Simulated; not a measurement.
Cost and result up the ladder for C₆H₁₁ (17 atoms). Charge 0, multiplicity 2. Geometry: PBE0-D4/def2-SVP.

```xyz
17

C    -1.260   -0.553    0.126
C    -1.311    0.935    0.040
C     0.675    0.238   -1.064
C     1.020   -0.887    1.187
C     0.226   -0.885   -0.114
C    -0.068    1.490   -0.571
H     1.769    0.362   -1.089
H    -0.266    2.215   -1.382
H    -2.161    1.542    0.364
H    -1.892   -1.021   -0.659
H     0.339   -1.870   -0.597
H     2.093   -1.056    1.002
H     0.536    2.049    0.174
H     0.351    0.002   -2.091
H    -1.637   -0.953    1.084
H     0.668   -1.679    1.868
H     0.919    0.073    1.720
```

The program on 4 threads of Arm Neoverse V1 on a shared host. Times are rough, and most runs start from the orbitals of an earlier one. PBE0-D4/def2-TZVP serves as the yardstick here, not as an exact answer. Differences are given only for rows in sets of like size (and for xTB, whose basis is part of the method), since another set adds its own error. Binding counts from free atoms at the same level (C triplet, H doublet; other spins of the atoms weren't run), without zero-point energy or a counterpoise term.

Correlated methods freeze 6 core orbitals. The rows differ in basis, and correlated rows in double-zeta sets carry the largest basis error. Another isomer (doublet) lies 0.12 eV lower at PBE0-D4/def2-TZVP; other spin states weren't run for this one.

Correlated methods converge slowly with the basis, most of all in double-zeta sets.

| level | functions | binding energy per atom (eV) | difference from PBE0-D4/def2-TZVP (eV) |
| --- | --- | --- | --- |
| B97M-V/def2-TZVP | 252 | 4.22 | -0.05 |
| PBE-D4/def2-SVP | 139 | 4.36 | – |
| PBE0-D4/def2-SVP | 139 | 4.32 | – |
| CCSD(T)/def2-SVP | 139 | 4.08 | – |
| MP2/def2-TZVP | 252 | 4.13 | -0.14 |
| PBE0-D4/def2-TZVP | 252 | 4.27 | 0.00 |
| r2SCAN-D4/def2-TZVP | 252 | 4.24 | -0.03 |
| PBE-D4/def2-TZVP (with forces) | 252 | 4.32 | 0.04 |
| revPBE-D4/def2-TZVP | 252 | 4.23 | -0.04 |

Estimate how long each takes.

PBE-D4/def2-SVP 2.6 s; revPBE-D4/def2-TZVP 7.5 s; PBE0-D4/def2-SVP 7.5 s; PBE-D4/def2-TZVP (with forces) 8.5 s; r2SCAN-D4/def2-TZVP 13 s; MP2/def2-TZVP 14 s; PBE0-D4/def2-TZVP 14 s; B97M-V/def2-TZVP 24 s; CCSD(T)/def2-SVP 1.8 min. On shared hardware such times vary by a factor of up to 3.
